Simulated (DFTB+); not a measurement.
**C3H5O (propionyl radical): DFTB2**

Aim: the energy change on altering one bond length of C3H5O (propionyl radical) at DFTB2, from 2 runs. 

Program for the calculation: DFTB+ 25.1.

14 further runs of the same task are left out: 1 that didn't finish, 13 set aside as unsound or not needed.

### Step 1. The structure to begin with

The species is C3H5O (9 atoms), meant as a doublet with charge 0. SMILES: `CC[C]=O`. The coordinates come from a GFN2-xTB relaxation.

Bond lengths: C1–C2 1.532 Å, C2–C3 1.482 Å, C3–O4 1.191 Å, C1–H5 1.087 Å, C1–H6 1.088 Å, C1–H7 1.087 Å, C2–H8 1.093 Å, C2–H9 1.093 Å. Some angles: C1–C2–C3 114.0°, C2–C3–O4 133.0°, C1–C2–H8 110.7°, C1–C2–H9 110.8°, C3–C2–H8 106.7°, C3–C2–H9 107.3°, C2–C1–H5 110.3°, C2–C1–H6 110.0°, C2–C1–H7 110.3°, H8–C2–H9 107.0°.

### Step 2. Energy and gradient at DFTB2

Input file mol.gen:

```
9 C
C O H
   1  1     -0.224460      0.707560     -0.585990
   2  1     -0.281680     -0.275270      0.588110
   3  1      0.819770     -1.267130      0.597880
   4  2      1.769670     -1.432180     -0.100590
   5  3     -0.295410      0.171950     -1.529660
   6  3     -1.048000      1.414940     -0.519250
   7  3      0.714080      1.256040     -0.572910
   8  3     -0.232710      0.257400      1.541490
   9  3     -1.221250     -0.833310      0.580930
```

Input file dftb_in.hsd:

```
Geometry = GenFormat {
  <<< "mol.gen"
}

Hamiltonian = DFTB {
  SCC = Yes
  SlaterKosterFiles = Type2FileNames {
    Prefix = "slakos/"
    Separator = ""
    Suffix = ".spl"
    LowerCaseTypeName = Yes
  }
  MaxAngularMomentum {
    C = "p"
    O = "p"
    H = "s"
  }
  SCCTolerance = 1e-08
  MaxSCCIterations = 300
  Filling = Fermi {
    Temperature [K] = 300
  }
  SpinPolarisation = Colinear {
    UnpairedElectrons = 1
  }
  SpinConstants {
    ShellResolvedSpin = No
    C = -0.023
    O = -0.028
    H = -0.072
  }
}

Analysis {
  PrintForces = Yes
}

Options {
  WriteResultsTag = Yes
}

InputVersion = 25.1
```

The run is started by

```bash
dftb+ > run.log
```

Standard output:

```text
|  DFTB+ development version (commit: a23bfb2)

Reading input file 'dftb_in.hsd'
Parser version: 14

--------------------------------------------------------------------------------
Reading SK-files:
./slakos/cc.spl
./slakos/co.spl
./slakos/ch.spl
./slakos/oo.spl
./slakos/oh.spl
./slakos/hh.spl
Done.

Processed input in HSD format written to 'dftb_pin.hsd'

Starting initialization...
--------------------------------------------------------------------------------
OpenMP threads:              1
Chosen random seed:          246494462
Current stacksize:           unlimited
Mode:                        Static calculation
Self consistent charges:     Yes
SCC-tolerance:                 0.100000E-07
Max. scc iterations:                    300
Shell resolved Hubbard:      No
Spin polarisation:           Yes
Nr. of up electrons:            12.000000
Nr. of down electrons:          11.000000
Periodic boundaries:         No
Electronic solver:           Relatively robust
Mixer:                       Broyden mixer
Mixing parameter:                  0.200000
Nr. of chrg. vec. in memory:            300
Max. SCC-cycles:                        300
Electronic temperature:              0.950045E-03 H      0.258520E-01 eV
Initial charges:             Set automatically (system chrg:   0.000E+00)
Included shells:             C:  s, p
                             O:  s, p
                             H:  s
Spin coupling constants:     C   1(s)-1(s):  -0.230000E-01
                             C   1(s)-2(p):  -0.230000E-01
                             C   2(p)-1(s):  -0.230000E-01
                             C   2(p)-2(p):  -0.230000E-01
                             O   1(s)-1(s):  -0.280000E-01
                             O   1(s)-2(p):  -0.280000E-01
                             O   2(p)-1(s):  -0.280000E-01
                             O   2(p)-2(p):  -0.280000E-01
                             H   1(s)-1(s):  -0.720000E-01
Extra options:
                             Mulliken analysis
                             Force calculation
Force type                   original

--------------------------------------------------------------------------------

***  Geometry step: 0

 iSCC Total electronic   Diff electronic      SCC error
    1   -0.10528032E+02    0.00000000E+00    0.51151958E+00
    2   -0.10503794E+02   -0.10528032E+02    0.38760913E+00
    3   -0.10535453E+02    0.24238020E-01    0.16787196E+00
    4   -0.10542888E+02   -0.31658285E-01    0.13869142E-01
    5   -0.10542905E+02   -0.74352574E-02    0.16354717E-01
    6   -0.10542954E+02   -0.17347048E-04    0.39652200E-02
    7   -0.10542953E+02   -0.48497985E-04    0.24002059E-02
    8   -0.10542956E+02    0.41638199E-06    0.64429958E-03
    9   -0.10542956E+02   -0.23525287E-05    0.17502140E-03
   10   -0.10542956E+02   -0.30250920E-07    0.15133716E-03
   11   -0.10542956E+02   -0.17748825E-08    0.45706644E-04
   12   -0.10542956E+02   -0.54251679E-08    0.22489110E-05
   13   -0.10542956E+02   -0.44964032E-09    0.26186663E-05
   14   -0.10542956E+02    0.88817842E-14    0.61470277E-06
   15   -0.10542956E+02   -0.11954882E-11    0.64326709E-07
   16   -0.10542956E+02   -0.74606987E-13    0.77869116E-08

Total Energy:                      -10.2894827846 H         -279.9911 eV
Extrapolated to 0K:                -10.2894827846 H         -279.9911 eV
Total Mermin free energy:          -10.2894827846 H         -279.9911 eV
Force related energy:              -10.2894827846 H         -279.9911 eV

--------------------------------------------------------------------------------
--------------------------------------------------------------------------------
SCC                                    +       0.03 ( 88.3%)       0.03 ( 88.9%)
--------------------------------------------------------------------------------
Missing                                +       0.00 ( 11.7%)       0.00 ( 11.1%)
Total                                  =       0.03 (100.0%)       0.04 (100.0%)
--------------------------------------------------------------------------------
```

detailed.out:

```text
Fermi distribution function

Calculation with static geometry

********************************************************************************
 iSCC Total electronic   Diff electronic      SCC error
   16   -0.10542956E+02   -0.74606987E-13    0.77869116E-08
********************************************************************************

 Total charge:     0.00000000

 Atomic gross charges (e)
 Atom           Charge
    1      -0.18203011
    2      -0.06223061
    3       0.07265204
    4      -0.17347489
    5       0.07131311
    6       0.06234698
    7       0.07199294
    8       0.07077972
    9       0.06865083

Nr. of electrons (up):     12.00000000
Atom populations (up)
 Atom       Population
    1       2.10506073
    2       2.07687022
    3       2.23849493
    4       3.25550577
    5       0.46371777
    6       0.47196906
    7       0.46339143
    8       0.46174084
    9       0.46324924

l-shell populations (up)
 Atom Sh.   l       Population
    1   1   0       0.62948612
    1   2   1       1.47557461
    2   1   0       0.61484114
    2   2   1       1.46202908
    3   1   0       0.68943696
    3   2   1       1.54905796
    4   1   0       0.87522349
    4   2   1       2.38028227
    5   1   0       0.46371777
    6   1   0       0.47196906
    7   1   0       0.46339143
    8   1   0       0.46174084
    9   1   0       0.46324924

Orbital populations (up)
 Atom Sh.   l   m       Population  Label
    1   1   0   0       0.62948612  s
    1   2   1  -1       0.48970083  p_y
    1   2   1   0       0.49076085  p_z
    1   2   1   1       0.49511292  p_x
    2   1   0   0       0.61484114  s
    2   2   1  -1       0.47793493  p_y
    2   2   1   0       0.48331830  p_z
    2   2   1   1       0.50077585  p_x
    3   1   0   0       0.68943696  s
    3   2   1  -1       0.55125525  p_y
    3   2   1   0       0.60253343  p_z
    3   2   1   1       0.39526928  p_x
    4   1   0   0       0.87522349  s
    4   2   1  -1       0.85945957  p_y
    4   2   1   0       0.79529380  p_z
    4   2   1   1       0.72552891  p_x
    5   1   0   0       0.46371777  s
    6   1   0   0       0.47196906  s
    7   1   0   0       0.46339143  s
    8   1   0   0       0.46174084  s
    9   1   0   0       0.46324924  s

Nr. of electrons (down):     11.00000000
Atom populations (down)
 Atom       Population
    1       2.07696939
    2       1.98536039
    3       1.68885304
    4       2.91796912
    5       0.46496912
    6       0.46568396
    7       0.46461563
    8       0.46747943
    9       0.46809993

l-shell populations (down)
 Atom Sh.   l       Population
    1   1   0       0.62635582
    1   2   1       1.45061357
    2   1   0       0.60265276
    2   2   1       1.38270763
    3   1   0       0.60183790
    3   2   1       1.08701513
    4   1   0       0.87604089
    4   2   1       2.04192823
    5   1   0       0.46496912
    6   1   0       0.46568396
    7   1   0       0.46461563
    8   1   0       0.46747943
    9   1   0       0.46809993

Orbital populations (down)
 Atom Sh.   l   m       Population  Label
    1   1   0   0       0.62635582  s
    1   2   1  -1       0.47859792  p_y
    1   2   1   0       0.47788812  p_z
    1   2   1   1       0.49412753  p_x
    2   1   0   0       0.60265276  s
    2   2   1  -1       0.44416449  p_y
    2   2   1   0       0.48008803  p_z
    2   2   1   1       0.45845512  p_x
    3   1   0   0       0.60183790  s
    3   2   1  -1       0.34557044  p_y
    3   2   1   0       0.35599982  p_z
    3   2   1   1       0.38544488  p_x
    4   1   0   0       0.87604089  s
    4   2   1  -1       0.67172017  p_y
    4   2   1   0       0.64617881  p_z
    4   2   1   1       0.72402925  p_x
    5   1   0   0       0.46496912  s
    6   1   0   0       0.46568396  s
    7   1   0   0       0.46461563  s
    8   1   0   0       0.46747943  s
    9   1   0   0       0.46809993  s

Spin  up
Fermi level:                        -0.0842818439 H           -2.2934 eV
Band energy:                        -5.1916306333 H         -141.2715 eV
TS:                                  0.0000000000 H            0.0000 eV
Band free energy (E-TS):            -5.1916306333 H         -141.2715 eV
Extrapolated E(0K):                 -5.1916306333 H         -141.2715 eV
Input / Output electrons (up):     12.0000000000     12.0000000000

Spin  down
Fermi level:                        -0.2032505379 H           -5.5307 eV
Band energy:                        -4.9630591038 H         -135.0517 eV
TS:                                  0.0000000000 H            0.0000 eV
Band free energy (E-TS):            -4.9630591038 H         -135.0517 eV
Extrapolated E(0K):                 -4.9630591038 H         -135.0517 eV
Input / Output electrons (down):     11.0000000000     11.0000000000

Energy H0:                         -10.5441702014 H         -286.9215 eV
Energy SCC:                          0.0063927865 H            0.1740 eV
Energy SPIN:                        -0.0051781967 H           -0.1409 eV
Total Electronic energy:           -10.5429556116 H         -286.8884 eV
Repulsive energy:                    0.2534728269 H            6.8973 eV
Total energy:                      -10.2894827846 H         -279.9911 eV
Extrapolated to 0:                 -10.2894827846 H         -279.9911 eV
Total Mermin free energy:          -10.2894827846 H         -279.9911 eV
Force related energy:              -10.2894827846 H         -279.9911 eV

Non-constrained calculation

SCC converged

Total Forces
    1      0.000130612335     -0.012423713279      0.013668618778
    2     -0.001102190952      0.024283239757     -0.024846201675
    3      0.013629381231     -0.030967984949      0.018940244335
    4     -0.002777094688      0.011800125720     -0.009608308131
    5     -0.000680257899     -0.002154030477     -0.005050325915
    6     -0.004570236489      0.004522807827     -0.000346663899
    7      0.004531824636      0.003440136486     -0.000185349989
    8     -0.001193802019      0.004631276412      0.007026804110
    9     -0.007968236155     -0.003131857496      0.000401182385

Maximal derivative component:        0.309680E-01 au

Dipole moment:   -0.61294441    0.37159098    0.18375702 au
Dipole moment:   -1.55794941    0.94449013    0.46706379 Debye
```

Wall time 0.17 s (1 thread of Intel Xeon Platinum 8259CL at 2.50GHz (Skylake/Cascade Lake), shared host).

(Part 1 of 2 ends here.)
